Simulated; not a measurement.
Stretching the C1–F2 bond in CH3F (SMILES CF) (multiplicity 1 held, fragments rigid). Energies count from the point at 1.389 Å.
Geometry at that point (charge 0, multiplicity 1):
```xyz
5

C     -0.626     0.091     0.061
F      0.742    -0.108    -0.072
H     -0.906    -0.067     1.103
H     -0.865     1.112    -0.241
H     -1.149    -0.621    -0.580
```

Restricted levels (R-, RO-) in cc, def2 and unpolarised 6-31G sets keep to the state of the molecule at rest. U- levels take the lowest unrestricted solution at each point, which mixes spins at long bonds. Active spaces are followed from a long bond inwards. Of the coupled-cluster curves, these end over 12 kcal/mol above U-CCSD(T), on another limit or by the restricted method's failure: R-CCSD/cc-pVDZ. Curves can end on different states.

Correlated levels freeze the cores.

The values were computed with an electronic-structure code (Gaussian basis) for Hartree–Fock, density functionals and correlated methods. Each number belongs to the level named beside it.

Energies in kJ/mol.

```
R (Å)  U-MP2/cc-pVDZ  R-CCSD/cc-pVDZ  CASSCF(6,4)/cc-pVDZ  FIC-MRCISD+Q on CASSCF(6,4)/cc-pVDZ
-----  -------------  --------------  -------------------  -----------------------------------
1.111            248             248                  252                                  250
1.250             45              45                   48                                   46
1.389              0               0                    0                                    0
1.528             28              28                   22                                   26
1.667             86              86                   72                                   81
1.876            247             188                  160                                  177
2.084            375             285                  238                                  266
2.431            444             410                  324                                  370
2.779            464             489                  362                                  420
3.195            472             537                  378                                  440
3.751            475             557                  383                                  447
4.446            476             562                  384                                  449
```

Doubts at one or more of the structures used: a spin-contaminated determinant (U-MP2/cc-pVDZ); a restricted determinant that unrestricted orbitals would lower (R-CCSD/cc-pVDZ); other coupled-cluster roots lie near (R-CCSD/cc-pVDZ); T1 above 0.05 (R-CCSD/cc-pVDZ); active orbitals that take no part (CASSCF(6,4)/cc-pVDZ, FIC-MRCISD+Q on CASSCF(6,4)/cc-pVDZ).

The program is a first-principles code.
